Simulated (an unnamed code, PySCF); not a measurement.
System: sulfur dioxide, SO2, charge 0, multiplicity 1. 
Geometry from a B3LYP-D3(BJ)/def2-TZVP (unnamed code) optimisation:
SMILES: O=[S+][O-]
```xyz
3

S      0.0030    -0.0061     0.3657
O      0.0167     1.2445    -0.3451
O     -0.0228    -1.2322    -0.3863
```
Charge 0, spin multiplicity 1.

Dipole moments at this geometry, in debye (magnitudes).

```tsv
level	program	dipole (D)
HF/def2-TZVPD	PySCF	2.06
SVWN5/def2-TZVPD	unnamed code	[?]
revPBE/def2-TZVPD	unnamed code	1.50
BP86/def2-TZVPD	PySCF	1.53
TPSS/def2-TZVPD	PySCF	1.52
r2SCAN/def2-TZVPD	unnamed code	1.55
B97M-V/def2-TZVPD	unnamed code	1.57
r2SCANh/def2-TZVPD	unnamed code	1.61
r2SCAN0/def2-TZVPD	unnamed code	1.69
PW6B95/def2-TZVPD	PySCF	1.72
MN15/def2-TZVPD	PySCF	1.71
LC-wPBE/def2-TZVPD	unnamed code	1.74
CCSD(T)/aug-cc-pV(D+d)Z	unnamed code	[?]
```

**Question.** What belongs in the gaps?

**Answer.** 
- SVWN5/def2-TZVPD, dipole (D): 1.56
- CCSD(T)/aug-cc-pV(D+d)Z, dipole (D): 1.69

Measured: 1.63 D (NIST CCCBDB, as tabulated in the package chemicals), a vibrational average. This is an older compilation, not checked against later work.
